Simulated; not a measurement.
Final energies of formic acid in kcal/mol relative to the state "singlet", each level at its own relaxed geometry (unnamed code in def2-TZVP; correlated levels with the program's default frozen cores; open shells unrestricted; singlets unrestricted at r2SCANh, unrestricted at CAM-B3LYP, restricted at MP2, restricted at CCSD(T)). Multiplicity 5 is not shown (unconverged, doubtful, dissociated or too high). A few starts can't show that the lowest structure is among them.

The multiplicity alone is fixed; the levels may sit in different spatial states of the open shells.

CCSD(T) started from a stationary point reached with r2SCANh/def2-TZVP; MP2 started from a stationary point reached with r2SCANh/def2-TZVP, and so inherits that basin.

The structure taken as zero, at frozen-core CCSD(T)/def2-TZVP:

```xyz
5

O      0.7850    -0.5874    -0.0387
C     -0.4196     0.0108     0.0235
O     -0.6006     1.1992     0.0227
H      1.4451     0.1261    -0.0825
H     -1.2099    -0.7487     0.0751
```
Charge 0, spin multiplicity 1.

| state | ends at CCSD(T) as | r2SCANh | CAM-B3LYP | MP2 | CCSD(T) |
|---|---|---|---|---|---|
| triplet | bonds of the start (C1) | 93.6 | 98.0 | 111.9 | 102.2 |
| singlet | bonds of the start (Cs) | 0.0 | 0.0 | 0.0 | 0.0 |
